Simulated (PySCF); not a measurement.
Na2, charge +1, doublet, geometry from GFN2-xTB (such geometries of metal compounds can be far from the true shape) (a state made from the parent by changing its charge; the spin is typed, not shown lowest). Base run: B3LYP/STO-3G (PySCF).

Geometry (Å):
```xyz
2

Na     0.0000     0.0000    -1.6506
Na     0.0000     0.0000     1.6506
```
Charge +1, spin multiplicity 2.
Orbitals are unrestricted.
All else is at PySCF's defaults.
Base energy -320.30811 Eh.

The base run was repeated with changes; each row names its change, and settings that it needs were set with it.

| change | ΔE vs base (kcal/mol) | <S^2> | SCF cycles |
|---|---|---|---|
| base | 0.000 | 0.750 | 6 |
| charge = 0; multiplicity = 1 | 72.2 | 0.000 | 6 |
| charge = 2; multiplicity = 1 | 109.7 | 0.000 | 5 |
| charge = 1; multiplicity = 6; reference = restricted open-shell | 1733.1 | 8.750 | 7 |
| charge = 1; multiplicity = 4; reference = restricted open-shell | 776.3 | 3.750 | 8 |
| reference = restricted open-shell | 0.017 | 0.750 | 5 |
| charge = 1; multiplicity = 6 | 1732.2 | 8.752 | 8 |
| charge = 1; multiplicity = 4 | 775.9 | 3.751 | 8 |
| charge = 2; multiplicity = 3 | 895.4 | 2.001 | 8 |
| charge = 3; multiplicity = 2 | 1215.0 | 0.751 | 8 |

Open shells are given as the SCF converged; they aren't shown to be the lowest states, and a large step between rows can be another state.

All states are at the same geometry, so the differences are vertical. Another spin state of an ion may lie lower. Anions depend strongly on diffuse functions, and one that lies above the neutral species isn't bound at this level. A row whose <S^2> is well above S(S+1) is a mixture of spin states.
